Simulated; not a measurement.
The volume per atom in a series of structures, worked out from the relaxed cells printed below: the cell's volume (the determinant of its lattice vectors, without sign) over its number of atoms.

Cell A: TiS3 (P2₁/m), 8 atoms in the cell; this is a cell from a database of computed structures that this text hasn't matched to a measured one; spin state with PBE: run without spin, k-point mesh 10×8×4 on the run's own vectors.
```yaml
crystal:
  lattice:
    - [0.00000, -3.37246, 0.00000]
    - [-4.90399, 0.00000, 0.01383]
    - [1.06438, 0.00000, -8.61636]
  atoms:
    - { symbol: Ti, position: [0.25000, 0.71588, 0.34492] }
    - { symbol: Ti, position: [0.75000, 0.28412, 0.65508] }
    - { symbol: S, position: [0.25000, 0.11806, 0.83106] }
    - { symbol: S, position: [0.75000, 0.88194, 0.16894] }
    - { symbol: S, position: [0.75000, 0.76211, 0.55168] }
    - { symbol: S, position: [0.25000, 0.23789, 0.44832] }
    - { symbol: S, position: [0.75000, 0.46483, 0.17491] }
    - { symbol: S, position: [0.25000, 0.53517, 0.82509] }
```

Cell B: ZrS3 (P2₁/m), 8 atoms in the cell; this is a cell from a database of computed structures that this text hasn't matched to a measured one, k-point mesh 10×8×4 on the run's own vectors.
```
CELL_PARAMETERS angstrom
      0.00000    -3.60916     0.00000
     -5.08493     0.00000    -0.02161
      1.12869     0.00000    -8.82909
ATOMIC_POSITIONS crystal
  Zr 0.25000 0.71656 0.34364
  Zr 0.75000 0.28344 0.65636
  S  0.25000 0.12108 0.83580
  S  0.75000 0.87892 0.16420
  S  0.75000 0.76231 0.55578
  S  0.25000 0.23769 0.44422
  S  0.75000 0.47022 0.16937
  S  0.25000 0.52978 0.83063
```

Cell C: HfS3 (P2₁/m), 8 atoms in the cell; this is a cell from a database of computed structures that this text hasn't matched to a measured one, k-point mesh 10×8×4 on the run's own vectors.
```yaml
crystal:
  lattice:
    - [0.00000, -3.57983, 0.00000]
    - [-5.05427, 0.00000, -0.02469]
    - [1.14345, 0.00000, -8.82597]
  atoms:
    - { symbol: Hf, position: [0.25000, 0.71619, 0.34357] }
    - { symbol: Hf, position: [0.75000, 0.28381, 0.65643] }
    - { symbol: S, position: [0.25000, 0.11840, 0.83402] }
    - { symbol: S, position: [0.75000, 0.88160, 0.16598] }
    - { symbol: S, position: [0.75000, 0.76211, 0.55465] }
    - { symbol: S, position: [0.25000, 0.23789, 0.44535] }
    - { symbol: S, position: [0.75000, 0.46784, 0.17010] }
    - { symbol: S, position: [0.25000, 0.53216, 0.82990] }
```

Computed with an electronic-structure code (plane waves, PAW), the program's default PAW set. Each column's cells are at rest at that level. No structure search was made; lower ones may exist. The meshes named are those of the closing points.

Values (Å³):

| system | PBE+D3(BJ) |
|---|---|
| A | 17.81 |
| B | 20.27 |
| C | 19.97 |

With PBE+D3(BJ) the value is lowest for A and highest for B.

The program is an electronic-structure code.
